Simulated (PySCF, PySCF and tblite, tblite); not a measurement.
# C5H9N: a scan of pyramidal angle, part 2 of 4

PySCF and tblite. Atoms count from 0. The steps go on from the part before.

## 9. Shieldings, coordinate held at 27.6: BP86/pcSseg-1

Job settings and geometry (Å):

```
{"job": {"kind": "nmr", "xc": "BP86", "basis": "pcSseg-1", "every": 1, "pop": false}, "charge": 0, "multiplicity": 1}
C     -2.466056     0.032666     0.489980
C     -1.276675     0.304545    -0.015082
C     -0.037399    -0.481917     0.267636
C      1.178454     0.377739     0.688261
C      1.760056     0.106449    -0.707074
N      0.725327    -0.886083    -0.904155
H     -3.338760     0.616437     0.249914
H     -2.613186    -0.787217     1.174155
H     -1.147203     1.129156    -0.705237
H     -0.267916    -1.328058     0.925100
H      0.958054     1.416890     0.919011
H      1.754868    -0.064458     1.494909
H      1.719517     0.978411    -1.374341
H      2.767947    -0.316187    -0.742266
H      0.306180    -1.098729    -1.795672
```

Standard output:

```text
coarse grid: 12072 points
cycle   1  E = -250.4689853285  dE =  5.947e-01  |g| = 5.476e-01  |ddm| = 3.452e+00
cycle   2  E = -250.3799947908  dE =  8.899e-02  |g| = 8.200e-01  |ddm| = 1.443e+00
cycle   3  E = -250.5482094543  dE = -1.682e-01  |g| = 1.136e-01  |ddm| = 9.434e-01
cycle   4  E = -250.5505770237  dE = -2.368e-03  |g| = 4.689e-02  |ddm| = 1.485e-01
cycle   5  E = -250.5510692759  dE = -4.923e-04  |g| = 1.577e-02  |ddm| = 5.256e-02
cycle   6  E = -250.5511219521  dE = -5.268e-05  |g| = 7.408e-03  |ddm| = 1.699e-02
cycle   7  E = -250.5511354594  dE = -1.351e-05  |g| = 1.107e-03  |ddm| = 7.454e-03
cycle   8  E = -250.5511357071  dE = -2.477e-07  |g| = 3.582e-04  |ddm| = 1.241e-03
final grid: 115384 points
cycle   9  E = -250.6001495416  dE = -5.552e-05  |g| = 5.680e-03  |ddm| = 4.080e-02
cycle  10  E = -250.6001391646  dE =  1.038e-05  |g| = 8.508e-03  |ddm| = 1.384e-02
cycle  11  E = -250.6001578026  dE = -1.864e-05  |g| = 9.803e-04  |ddm| = 8.760e-03
cycle  12  E = -250.6001579659  dE = -1.633e-07  |g| = 4.317e-04  |ddm| = 1.246e-03
cycle  13  E = -250.6001580323  dE = -6.643e-08  |g| = 1.314e-04  |ddm| = 4.365e-04
cycle  14  E = -250.6001580165  dE =  1.574e-08  |g| = 3.394e-05  |ddm| = 1.340e-04
cycle  15  E = -250.6001580367  dE = -2.012e-08  |g| = 1.179e-05  |ddm| = 4.507e-05
cycle  16  E = -250.6001580367  dE = -2.814e-11  |g| = 1.987e-06  |ddm| = 9.960e-06
converged SCF energy = -250.6001580367

GIAO shielding tensors (ppm)
atom      isotropic    diamagn.    paramagn.     s11        s22        s33       span
  0 C       65.747     253.526    -187.779    -36.724     77.024    156.941    193.665
  1 C       33.190     254.916    -221.726    -84.023     42.479    141.114    225.137
  2 C      110.957     245.191    -134.233     96.009    107.477    129.386     33.377
  3 C      153.361     250.542     -97.181    136.601    148.430    175.052     38.451
  4 C      131.955     247.195    -115.240    110.904    120.235    164.726     53.823
  5 N      219.271     321.997    -102.726    158.733    228.595    270.484    111.751
  6 H       26.613      29.166      -2.553     23.965     25.697     30.176      6.211
  7 H       26.494      31.428      -4.934     23.446     25.863     30.173      6.727
  8 H       25.310      32.560      -7.250     22.258     25.045     28.626      6.368
  9 H       27.271      32.064      -4.794     23.674     26.621     31.518      7.844
 10 H       29.879      30.836      -0.957     26.886     28.675     34.077      7.191
 11 H       28.939      30.315      -1.376     26.354     27.080     33.384      7.030
 12 H       27.471      29.918      -2.447     24.562     25.634     32.217      7.655
 13 H       27.789      28.295      -0.506     24.225     25.553     33.589      9.364
 14 H       31.230      33.832      -2.602     24.812     29.120     39.757     14.944
```

It took 20 s on 1 thread of Intel Xeon Platinum 8488C, shared host; peak memory 0.57 GiB.

This run: HOMO -4.79 eV, LUMO -0.84 eV; dipole 0.76 D.

## 10. Shieldings, coordinate held at -37.4: BP86/pcSseg-1

Job settings and geometry (Å):

```
{"job": {"kind": "nmr", "xc": "BP86", "basis": "pcSseg-1", "every": 1, "pop": false}, "charge": 0, "multiplicity": 1}
C     -2.481140    -0.023446     0.658721
C     -1.408358     0.350241    -0.013664
C     -0.094314    -0.351830     0.039162
C      1.097311     0.455386     0.602457
C      1.858919     0.037621    -0.659771
N      0.598163    -0.403574    -1.259077
H     -3.407508     0.522610     0.606006
H     -2.477095    -0.893850     1.295447
H     -1.422858     1.220460    -0.654487
H     -0.201821    -1.326158     0.535977
H      0.896627     1.521995     0.652889
H      1.499957     0.111074     1.551009
H      2.338446     0.835704    -1.230961
H      2.589965    -0.758716    -0.477435
H      0.608750    -1.305209    -1.721109
```

Standard output:

```text
coarse grid: 12072 points
cycle   1  E = -250.4721862390  dE =  5.700e-01  |g| = 5.448e-01  |ddm| = 3.459e+00
cycle   2  E = -250.3844359617  dE =  8.775e-02  |g| = 8.129e-01  |ddm| = 1.384e+00
cycle   3  E = -250.5507385655  dE = -1.663e-01  |g| = 1.186e-01  |ddm| = 9.067e-01
cycle   4  E = -250.5532774246  dE = -2.539e-03  |g| = 5.281e-02  |ddm| = 1.480e-01
cycle   5  E = -250.5539208233  dE = -6.434e-04  |g| = 1.754e-02  |ddm| = 5.337e-02
cycle   6  E = -250.5539904513  dE = -6.963e-05  |g| = 6.442e-03  |ddm| = 1.879e-02
cycle   7  E = -250.5540009763  dE = -1.053e-05  |g| = 1.036e-03  |ddm| = 6.615e-03
cycle   8  E = -250.5540011889  dE = -2.126e-07  |g| = 3.474e-04  |ddm| = 1.082e-03
final grid: 115384 points
cycle   9  E = -250.6028547483  dE = -4.818e-05  |g| = 5.868e-03  |ddm| = 3.389e-02
cycle  10  E = -250.6028435187  dE =  1.123e-05  |g| = 8.714e-03  |ddm| = 1.327e-02
cycle  11  E = -250.6028635809  dE = -2.006e-05  |g| = 9.374e-04  |ddm| = 8.175e-03
cycle  12  E = -250.6028637089  dE = -1.281e-07  |g| = 4.725e-04  |ddm| = 1.141e-03
cycle  13  E = -250.6028637132  dE = -4.303e-09  |g| = 1.237e-04  |ddm| = 4.385e-04
cycle  14  E = -250.6028637169  dE = -3.656e-09  |g| = 2.420e-05  |ddm| = 1.140e-04
cycle  15  E = -250.6028637170  dE = -1.451e-10  |g| = 3.084e-06  |ddm| = 2.707e-05
converged SCF energy = -250.6028637170

GIAO shielding tensors (ppm)
atom      isotropic    diamagn.    paramagn.     s11        s22        s33       span
  0 C       66.680     253.775    -187.096    -34.807     77.239    157.607    192.414
  1 C       27.427     252.265    -224.838    -84.966     39.706    127.541    212.507
  2 C      113.433     246.359    -132.925     90.434    115.667    134.199     43.765
  3 C      152.304     249.788     -97.483    137.800    141.636    177.477     39.677
  4 C      133.780     247.787    -114.008    109.123    127.497    164.719     55.596
  5 N      208.934     318.557    -109.623    167.325    208.532    250.946     83.621
  6 H       26.649      28.763      -2.114     24.187     25.679     30.079      5.892
  7 H       26.561      31.754      -5.192     23.621     25.729     30.334      6.713
  8 H       25.248      31.582      -6.334     22.096     25.074     28.575      6.480
  9 H       27.244      32.882      -5.639     24.962     26.644     30.124      5.162
 10 H       29.551      31.062      -1.511     27.443     28.129     33.081      5.637
 11 H       29.358      30.579      -1.220     26.453     27.704     33.917      7.464
 12 H       28.023      28.702      -0.679     24.583     25.626     33.860      9.276
 13 H       27.827      29.609      -1.782     25.257     26.011     32.214      6.956
 14 H       30.633      32.877      -2.244     24.600     28.782     38.517     13.918
```

Wall time 19 s (1 thread of Intel Xeon Platinum 8488C, shared host); peak memory 0.57 GiB.

This run: HOMO -5.13 eV, LUMO -0.80 eV; dipole 1.32 D.

## 11. Shieldings, coordinate held at -14.1: BP86/pcSseg-1

Job settings and geometry (Å):

```
{"job": {"kind": "nmr", "xc": "BP86", "basis": "pcSseg-1", "every": 1, "pop": false}, "charge": 0, "multiplicity": 1}
C     -2.489281    -0.010431     0.621142
C     -1.379161     0.325718    -0.009014
C     -0.081317    -0.405121     0.114201
C      1.117889     0.436483     0.619568
C      1.856963     0.045215    -0.670213
N      0.638099    -0.561958    -1.124771
H     -3.402018     0.550601     0.513461
H     -2.530922    -0.863663     1.279124
H     -1.351149     1.181844    -0.669417
H     -0.228044    -1.334625     0.690243
H      0.894526     1.497183     0.694402
H      1.568659     0.090829     1.545388
H      2.205533     0.875838    -1.295740
H      2.698463    -0.645595    -0.505872
H      0.481410    -1.203597    -1.876814
```

Standard output:

```text
coarse grid: 12072 points
cycle   1  E = -250.4646942798  dE =  6.167e-01  |g| = 5.541e-01  |ddm| = 3.467e+00
cycle   2  E = -250.3649246134  dE =  9.977e-02  |g| = 8.518e-01  |ddm| = 1.396e+00
cycle   3  E = -250.5447517357  dE = -1.798e-01  |g| = 1.213e-01  |ddm| = 9.530e-01
cycle   4  E = -250.5476594416  dE = -2.908e-03  |g| = 4.803e-02  |ddm| = 1.586e-01
cycle   5  E = -250.5481621898  dE = -5.027e-04  |g| = 1.930e-02  |ddm| = 4.950e-02
cycle   6  E = -250.5482509028  dE = -8.871e-05  |g| = 5.771e-03  |ddm| = 1.985e-02
cycle   7  E = -250.5482587974  dE = -7.895e-06  |g| = 9.488e-04  |ddm| = 6.030e-03
final grid: 115384 points
cycle   8  E = -250.5969275750  dE = -4.818e-05  |g| = 6.119e-03  |ddm| = 3.860e-02
cycle   9  E = -250.5969144540  dE =  1.312e-05  |g| = 9.377e-03  |ddm| = 1.410e-02
cycle  10  E = -250.5969371710  dE = -2.272e-05  |g| = 9.674e-04  |ddm| = 8.752e-03
cycle  11  E = -250.5969373947  dE = -2.237e-07  |g| = 4.260e-04  |ddm| = 1.147e-03
cycle  12  E = -250.5969373621  dE =  3.259e-08  |g| = 1.265e-04  |ddm| = 4.184e-04
cycle  13  E = -250.5969374181  dE = -5.600e-08  |g| = 2.225e-05  |ddm| = 1.216e-04
cycle  14  E = -250.5969374182  dE = -1.051e-10  |g| = 8.840e-06  |ddm| = 3.324e-05
converged SCF energy = -250.5969374182

GIAO shielding tensors (ppm)
atom      isotropic    diamagn.    paramagn.     s11        s22        s33       span
  0 C       66.646     253.764    -187.118    -35.853     76.964    158.826    194.679
  1 C       27.168     252.676    -225.508    -85.325     41.444    125.385    210.710
  2 C      111.457     244.754    -133.297     93.359    109.549    131.462     38.103
  3 C      152.220     250.610     -98.390    137.676    143.558    175.428     37.752
  4 C      131.377     245.610    -114.233    110.882    121.455    161.794     50.912
  5 N      226.707     322.126     -95.419    160.788    233.228    286.104    125.316
  6 H       26.658      28.873      -2.215     24.122     25.764     30.087      5.965
  7 H       26.519      31.639      -5.120     23.549     25.737     30.270      6.721
  8 H       25.391      31.911      -6.521     22.137     25.486     28.548      6.412
  9 H       26.911      32.046      -5.135     24.035     26.287     30.409      6.374
 10 H       29.626      31.041      -1.414     27.210     28.350     33.318      6.108
 11 H       29.225      30.320      -1.095     26.322     27.668     33.685      7.363
 12 H       27.533      28.579      -1.046     23.869     25.378     33.352      9.484
 13 H       27.453      28.478      -1.026     24.334     25.425     32.599      8.265
 14 H       31.259      33.977      -2.718     24.042     29.205     40.528     16.486
```

Wall time 19 s (1 thread of Intel Xeon Platinum 8488C, shared host); peak memory 0.57 GiB.

In short: HOMO -4.61 eV, LUMO -0.77 eV; dipole 0.62 D.

## 12. Shieldings, coordinate held at 14.1: BP86/pcSseg-1

Job settings and geometry (Å):

```
{"job": {"kind": "nmr", "xc": "BP86", "basis": "pcSseg-1", "every": 1, "pop": false}, "charge": 0, "multiplicity": 1}
C     -2.479590     0.031668     0.527813
C     -1.305955     0.316992    -0.005307
C     -0.052228    -0.468660     0.225105
C      1.159826     0.387507     0.667828
C      1.787817     0.102250    -0.706145
N      0.698680    -0.797781    -0.961651
H     -3.359002     0.620769     0.327838
H     -2.608219    -0.806271     1.193982
H     -1.195355     1.158540    -0.677680
H     -0.265153    -1.338649     0.861737
H      0.928989     1.430669     0.867373
H      1.709865    -0.032642     1.504248
H      1.843765     0.983557    -1.363289
H      2.771773    -0.381688    -0.691706
H      0.384462    -1.200228    -1.822535
```

Standard output:

```text
coarse grid: 12072 points
cycle   1  E = -250.4642692088  dE =  6.152e-01  |g| = 5.529e-01  |ddm| = 3.460e+00
cycle   2  E = -250.3683377620  dE =  9.593e-02  |g| = 8.420e-01  |ddm| = 1.446e+00
cycle   3  E = -250.5443555969  dE = -1.760e-01  |g| = 1.166e-01  |ddm| = 9.656e-01
cycle   4  E = -250.5469818188  dE = -2.626e-03  |g| = 4.645e-02  |ddm| = 1.560e-01
cycle   5  E = -250.5474568588  dE = -4.750e-04  |g| = 1.753e-02  |ddm| = 4.981e-02
cycle   6  E = -250.5475275613  dE = -7.070e-05  |g| = 6.577e-03  |ddm| = 1.825e-02
cycle   7  E = -250.5475380938  dE = -1.053e-05  |g| = 1.045e-03  |ddm| = 6.798e-03
cycle   8  E = -250.5475383130  dE = -2.191e-07  |g| = 3.368e-04  |ddm| = 1.165e-03
final grid: 115384 points
cycle   9  E = -250.5964327356  dE = -5.448e-05  |g| = 5.586e-03  |ddm| = 4.239e-02
cycle  10  E = -250.5964227878  dE =  9.948e-06  |g| = 8.271e-03  |ddm| = 1.340e-02
cycle  11  E = -250.5964406188  dE = -1.783e-05  |g| = 8.494e-04  |ddm| = 8.297e-03
cycle  12  E = -250.5964407460  dE = -1.271e-07  |g| = 4.145e-04  |ddm| = 1.141e-03
cycle  13  E = -250.5964407878  dE = -4.180e-08  |g| = 1.274e-04  |ddm| = 4.488e-04
cycle  14  E = -250.5964407917  dE = -3.924e-09  |g| = 3.518e-05  |ddm| = 1.270e-04
cycle  15  E = -250.5964407920  dE = -2.692e-10  |g| = 1.078e-05  |ddm| = 4.539e-05
converged SCF energy = -250.5964407920

GIAO shielding tensors (ppm)
atom      isotropic    diamagn.    paramagn.     s11        s22        s33       span
  0 C       66.655     253.611    -186.957    -35.596     77.661    157.900    193.496
  1 C       31.090     254.153    -223.063    -84.674     42.027    135.917    220.590
  2 C      110.483     244.583    -134.101     95.360    107.167    128.921     33.560
  3 C      152.867     250.846     -97.979    136.307    147.685    174.609     38.302
  4 C      130.839     245.865    -115.026    112.684    116.899    162.934     50.250
  5 N      228.870     322.719     -93.850    158.502    239.376    288.731    130.229
  6 H       26.647      29.068      -2.421     24.047     25.730     30.162      6.115
  7 H       26.531      31.473      -4.942     23.515     25.883     30.193      6.678
  8 H       25.360      32.321      -6.961     22.202     25.285     28.593      6.391
  9 H       27.060      31.887      -4.828     23.473     26.503     31.203      7.729
 10 H       29.815      30.877      -1.062     26.931     28.686     33.828      6.896
 11 H       28.954      30.267      -1.313     26.287     27.222     33.354      7.067
 12 H       27.288      29.302      -2.014     24.058     25.351     32.455      8.397
 13 H       27.558      28.082      -0.525     23.977     25.411     33.286      9.309
 14 H       31.358      34.165      -2.807     24.277     29.145     40.653     16.376
```

Run time: 19 s. Hardware: 1 thread of Intel Xeon Platinum 8488C, shared host; peak memory 0.58 GiB.

This run: HOMO -4.59 eV, LUMO -0.77 eV; dipole 0.44 D.

## 13. Shieldings, coordinate held at 37.6: BP86/pcSseg-1

Job settings and geometry (Å):

```
{"job": {"kind": "nmr", "xc": "BP86", "basis": "pcSseg-1", "every": 1, "pop": false}, "charge": 0, "multiplicity": 1}
C     -2.452214     0.026548     0.474763
C     -1.258222     0.282712    -0.027365
C     -0.024868    -0.496359     0.284837
C      1.181385     0.375782     0.694066
C      1.750371     0.091586    -0.700601
N      0.735616    -0.947082    -0.893976
H     -3.321054     0.605978     0.211898
H     -2.605483    -0.774916     1.178519
H     -1.121770     1.092124    -0.734758
H     -0.256764    -1.328688     0.956912
H      0.952656     1.415432     0.915897
H      1.767860    -0.051761     1.501745
H      1.680017     0.946568    -1.382193
H      2.765311    -0.310140    -0.741450
H      0.230367    -0.928139    -1.773156
```

Standard output:

```text
coarse grid: 12072 points
cycle   1  E = -250.4723676868  dE =  5.702e-01  |g| = 5.414e-01  |ddm| = 3.447e+00
cycle   2  E = -250.3912105581  dE =  8.116e-02  |g| = 7.942e-01  |ddm| = 1.404e+00
cycle   3  E = -250.5505537234  dE = -1.593e-01  |g| = 1.080e-01  |ddm| = 8.965e-01
cycle   4  E = -250.5525805448  dE = -2.027e-03  |g| = 4.639e-02  |ddm| = 1.366e-01
cycle   5  E = -250.5530693981  dE = -4.889e-04  |g| = 1.345e-02  |ddm| = 5.363e-02
cycle   6  E = -250.5531024752  dE = -3.308e-05  |g| = 7.924e-03  |ddm| = 1.535e-02
cycle   7  E = -250.5531182894  dE = -1.581e-05  |g| = 1.174e-03  |ddm| = 7.526e-03
cycle   8  E = -250.5531185734  dE = -2.839e-07  |g| = 3.627e-04  |ddm| = 1.274e-03
final grid: 115384 points
cycle   9  E = -250.6021616302  dE = -5.563e-05  |g| = 5.859e-03  |ddm| = 3.836e-02
cycle  10  E = -250.6021507411  dE =  1.089e-05  |g| = 8.665e-03  |ddm| = 1.401e-02
cycle  11  E = -250.6021704294  dE = -1.969e-05  |g| = 7.850e-04  |ddm| = 8.729e-03
cycle  12  E = -250.6021705023  dE = -7.290e-08  |g| = 4.330e-04  |ddm| = 1.110e-03
cycle  13  E = -250.6021705756  dE = -7.329e-08  |g| = 1.259e-04  |ddm| = 4.445e-04
cycle  14  E = -250.6021705794  dE = -3.831e-09  |g| = 3.465e-05  |ddm| = 1.217e-04
cycle  15  E = -250.6021705797  dE = -2.548e-10  |g| = 1.291e-05  |ddm| = 4.328e-05
converged SCF energy = -250.6021705797

GIAO shielding tensors (ppm)
atom      isotropic    diamagn.    paramagn.     s11        s22        s33       span
  0 C       65.089     253.403    -188.314    -37.204     76.207    156.263    193.467
  1 C       33.477     255.669    -222.192    -83.786     43.814    140.403    224.190
  2 C      112.346     246.043    -133.697     97.063    108.494    131.482     34.419
  3 C      154.062     250.462     -96.400    137.199    148.585    176.402     39.203
  4 C      133.350     248.267    -114.917    110.110    122.772    167.168     57.058
  5 N      210.784     321.233    -110.449    160.560    215.621    256.171     95.611
  6 H       26.585      29.218      -2.633     23.928     25.660     30.167      6.239
  7 H       26.474      31.396      -4.922     23.431     25.785     30.206      6.775
  8 H       25.315      32.799      -7.484     22.301     25.030     28.614      6.313
  9 H       27.443      32.274      -4.831     24.086     26.641     31.602      7.515
 10 H       29.887      30.940      -1.053     26.909     28.636     34.117      7.208
 11 H       28.952      30.418      -1.467     26.429     27.081     33.345      6.916
 12 H       27.683      30.360      -2.677     25.026     25.864     32.158      7.132
 13 H       27.964      28.514      -0.551     24.604     25.683     33.604      9.001
 14 H       30.962      33.493      -2.531     25.455     29.107     38.323     12.868
```

Run time: 22 s. Hardware: 1 thread of Intel Xeon Platinum 8488C, shared host; peak memory 0.58 GiB.

This run: HOMO -5.05 eV, LUMO -0.93 eV; dipole 1.14 D.

[end of part 2 of 4]
